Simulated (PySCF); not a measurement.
These 3 structures share the formula C4H7N. Theory: PBE0-D3(BJ)/def2-SVP geometry optimisation, gas phase in PySCF 2.14.0. Energies are electronic, without zero-point or thermal terms, for one conformer each. No frequencies were run at this level. Point groups hold within 0.08 Å.

Question: Rank from lowest to highest electronic energy at this level (kcal/mol).
A. `N1[C@@H](C)C=1C`
B. `[NH2:1][C@H:2]1[C@H:3]2[CH2:4][C@@H:5]12` with H–N1–C2–C3 -156° and 86°
C. `[CH2:1]=[C:2]=[CH:3][CH2:4][NH2:5]` with C2–C3–C4–N5 -115°, C3–C4–N5–H 56° and -60°

Answer: A (0.0), C (7.5), B (8.8).

As drawn, the lowest has a C=N bond, which the highest lacks; the highest has an N–H bond, which the lowest lacks. Neighbours under 2.5 kcal/mol apart (C=C=CCN and N[C@H]1[C@H]2C[C@@H]12) can change places with a better method, another conformer or zero-point energy.

```csv
SMILES,E (Eh),E rel (kcal/mol),dipole (D),point group,"A, B, C (MHz)"
CC1=N[C@H]1C,-210.92626,0.0,2.62,C1,"11425, 3615, 3091"
C=C=CCN,-210.91423,7.5,1.06,C1,"18103, 2321, 2266"
N[C@H]1[C@H]2C[C@@H]12,-210.91217,8.8,1.49,Cs,"10975, 4776, 4415"
```

How do the relative energies change in single points at PBE0/pcSseg-1 (no added dispersion term) on the same geometries?

```csv
SMILES,PBE0-D3(BJ)/def2-SVP (kcal/mol),PBE0/pcSseg-1 (kcal/mol),shift
CC1=N[C@H]1C,0.0,0.0,0.0
C=C=CCN,7.5,6.3,-1.2
N[C@H]1[C@H]2C[C@@H]12,8.8,11.5,+2.7
```

Each column counts from its own lowest isomer. The order is unchanged; the largest shift is 2.7 kcal/mol.

Wall time of the runs with 12 atoms in the input: PBE0/pcSseg-1 NMR shielding (3 runs), 8.3 to 12 s each; PBE0-D3(BJ)/def2-SVP geometry optimisation (3 runs), 13 to 27 s each. They ran on one thread of Arm Neoverse V1 (where recorded). Each time covers all that its run computed. Some hosts were shared, so the times are rough.
